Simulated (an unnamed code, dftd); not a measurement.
Species: Si₂, charge 0, triplet. Si2 (SMILES [Si]=[Si], triplet).
B3LYP-D3(BJ)/def2-TZVP minimum from the unnamed code:
```xyz
2

Si     0.0000     0.0000    -1.1339
Si     0.0000     0.0000     1.1339
```
Charge 0, spin multiplicity 3.

Wanted: enthalpy of formation at 298 K (by atomisation, with harmonic B3LYP-D3(BJ) thermal terms and the atoms' measured values of the G2/97 table; no spin-orbit terms), in kcal/mol. UHF or UKS for unpaired electrons; spin-orbit terms are left out. Correlated methods leave the cores frozen. Rows without X2C or -DK are non-relativistic. CBS(X,Y): correlation extrapolated as X^-3, Hartree-Fock from the larger set (Q,5: extrapolated as (X+1)exp(-9√X)). A bracket is a step between two methods taken in the basis named. The functionals are non-relativistic, so their misses hold any scalar relativity. Double hybrids freeze cores in their MP2 part. 'core' is core correlation in cc-pwCVTZ (1s frozen past Ne), 'X2C' scalar relativity in cc-pVTZ-DK, both at CCSD(T).

Compared with CCSD(T)/CBS(cc-pV(Q+d)Z,cc-pV(5+d)Z) + [CCSDT(Q) - CCSD(T)]/cc-pV(Q+d)Z + [CCSDTQ - CCSDT(Q)]/cc-pV(D+d)Z + core + X2C (unnamed code): 137.9 kcal/mol.

Costs are rough ratios of core time, to one figure, on one kind of shared machine, summed over the single points of the molecules; atoms, geometries and frequencies are left out. The first row took roughly 6 core seconds; short runs hold start-up time.

```csv
level,program,cost relative to the first row
PBE-D3(BJ)/def2-TZVPD,unnamed code + dftd3,1
wB97M-V/def2-TZVPD,unnamed code,4
B2GP-PLYP-D4/def2-TZVPD,unnamed code + dftd4,4
B2GP-PLYP/def2-TZVPD,unnamed code,4
"CCSD(T)/CBS(cc-pV(T+d)Z,cc-pV(Q+d)Z)",unnamed code,50
CCSDTQ/cc-pV(D+d)Z,unnamed code,100
"CCSD(T)/CBS(cc-pV(Q+d)Z,cc-pV(5+d)Z) + [CCSDT(Q) - CCSD(T)]/cc-pV(T+d)Z + [CCSDTQ - CCSDT(Q)]/cc-pV(D+d)Z + core + X2C",unnamed code,400
```

Problem. Among the rows that cost no more than B2GP-PLYP/def2-TZVPD, which comes nearest?

Solution. wB97M-V/def2-TZVPD.
```tsv
level	difference (kcal/mol)
PBE-D3(BJ)/def2-TZVPD	-6.2
wB97M-V/def2-TZVPD	-1.5
B2GP-PLYP-D4/def2-TZVPD	3.6
B2GP-PLYP/def2-TZVPD	4.1
CCSD(T)/CBS(cc-pV(T+d)Z,cc-pV(Q+d)Z)	0.9
CCSDTQ/cc-pV(D+d)Z	13.6
CCSD(T)/CBS(cc-pV(Q+d)Z,cc-pV(5+d)Z) + [CCSDT(Q) - CCSD(T)]/cc-pV(T+d)Z + [CCSDTQ - CCSDT(Q)]/cc-pV(D+d)Z + core + X2C	0.0
```
